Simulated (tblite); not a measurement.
Input of a run (GFN2-xTB geometry optimisation, gas phase (tblite 0.8.0)), started from a force field or distance geometry:
```
{"job": {"kind": "relax", "xc": "GFN2-xTB", "basis": "xTB"}, "charge": 0, "multiplicity": 2}
C     -2.682100    -0.309100    -0.215200
C     -1.544700    -0.174700     0.723900
C     -0.513400     0.855000     0.262100
S      0.839800     1.107900     1.443000
S      1.875400    -0.677100     1.362400
C      2.951400    -0.402000    -0.074200
H     -3.214100    -1.249400    -0.297900
H     -3.139300     0.578300    -0.651400
H     -1.931300     0.092400     1.719100
H     -1.075500    -1.165700     0.833600
H     -0.108600     0.588800    -0.720100
H     -1.017300     1.827900     0.140000
H      3.608200     0.456500     0.112100
H      2.370600    -0.242200    -0.980500
H      3.576600    -1.278500    -0.218700
```

Output (eV, eV/Å):
```
step      E/eV     max force
  0    -532.41719    0.844
  1    -532.44890    0.419
  2    -532.46372    0.193
  3    -532.46817    0.189
  4    -532.47244    0.166
  5    -532.47516    0.127
  6    -532.47685    0.085
  7    -532.47786    0.093
  8    -532.47890    0.097
  9    -532.47982    0.070
 10    -532.48047    0.048
 11    -532.48085    0.055
 12    -532.48122    0.066
 13    -532.48173    0.071
 14    -532.48229    0.062
 15    -532.48272    0.050
 16    -532.48301    0.047
 17    -532.48325    0.045
 18    -532.48348    0.044
 19    -532.48368    0.039
 20    -532.48382    0.031
 21    -532.48393    0.025
 22    -532.48402    0.026
 23    -532.48411    0.022
 24    -532.48420    0.025
 25    -532.48429    0.027
 26    -532.48439    0.031
 27    -532.48453    0.038
 28    -532.48469    0.045
 29    -532.48489    0.049
 30    -532.48509    0.048
 31    -532.48527    0.037
 32    -532.48542    0.034
 33    -532.48556    0.035
 34    -532.48576    0.045
 35    -532.48602    0.057
 36    -532.48628    0.048
 37    -532.48648    0.030
 38    -532.48662    0.025
 39    -532.48675    0.029
 40    -532.48686    0.032
 41    -532.48694    0.020
 42    -532.48699    0.017
 43    -532.48704    0.019
 44    -532.48710    0.030
 45    -532.48717    0.032
 46    -532.48723    0.020
 47    -532.48727    0.021
 48    -532.48732    0.024
 49    -532.48739    0.027
 50    -532.48749    0.032
 51    -532.48760    0.033
 52    -532.48772    0.031
 53    -532.48785    0.034
 54    -532.48803    0.047
 55    -532.48836    0.054
 56    -532.48907    0.080
 57    -532.48960    0.123
 58    -532.48983    0.195
 59    -532.49165    0.206
 60    -532.49279    0.109
 61    -532.49067    0.226
 62    -532.49408    0.048
 63    -532.49322    0.281
 64    -532.49507    0.048
 65    -532.49559    0.048
 66    -532.49688    0.204
 67    -532.49756    0.052
 68    -532.49806    0.051
 69    -532.49984    0.178
 70    -532.50066    0.083
 71    -532.50117    0.074
 72    -532.50203    0.078
 73    -532.50251    0.063
 74    -532.50331    0.064
 75    -532.50407    0.057
 76    -532.50468    0.073
 77    -532.50508    0.089
 78    -532.50544    0.062
 79    -532.50583    0.074
 80    -532.50616    0.045
 81    -532.50647    0.080
 82    -532.50673    0.049
 83    -532.50710    0.051
 84    -532.50763    0.048
 85    -532.50787    0.042
 86    -532.50807    0.029
 87    -532.50820    0.030
 88    -532.50830    0.026
 89    -532.50838    0.025
 90    -532.50844    0.022
 91    -532.50850    0.021
 92    -532.50853    0.017
 93    -532.50855    0.009
```

Summarise the run.

The energy falls by 0.091 eV over 93 L-BFGS steps, the largest force on an atom goes from 0.84 to 0.009 eV/Å, and the atoms move by 0.305 Å rms after alignment. The bond that changes most is S4–S5 (both ends sulfur bonded to C and S), which shortens by 0.038 Å. Bonds longer at the end by more than 0.005 Å: 3 of 14; shorter: 9. Among the angles that change most is C1–C2–H10, from 108.0° to 111.1°. Among the dihedrals that turn most is H7–C1–C2–H9, from -86° to -157°. The energy rose by more than 1e-5 eV at steps 61 and 63. The first step brought 35 % of the lowering.

What are the final bond lengths?

C1–C2 1.467 Å, C2–C3 1.542 Å, C3–S4 1.831 Å, S4–S5 2.027 Å, S5–C6 1.825 Å, C1–H7 1.073 Å, C1–H8 1.073 Å, C2–H9 1.092 Å, C2–H10 1.094 Å, C3–H11 1.089 Å, C3–H12 1.088 Å, C6–H13 1.085 Å, C6–H14 1.086 Å, C6–H15 1.084 Å. Numbering counts from 1 in the input's order; the species is `S(SC)CC[CH2]` [radical].

On an Arm Neoverse V1 with one thread, on a shared host, this took 0.53 s wall.

Its GFN2-xTB frequencies are all real (lowest 46 cm⁻¹). 3 starts were optimised and ended at 0.00, 0.89 and 2.38 kcal/mol (GFN2-xTB); the lowest of these is shown.

One conformer stands for the species.

The numbers are calculated, not measured.
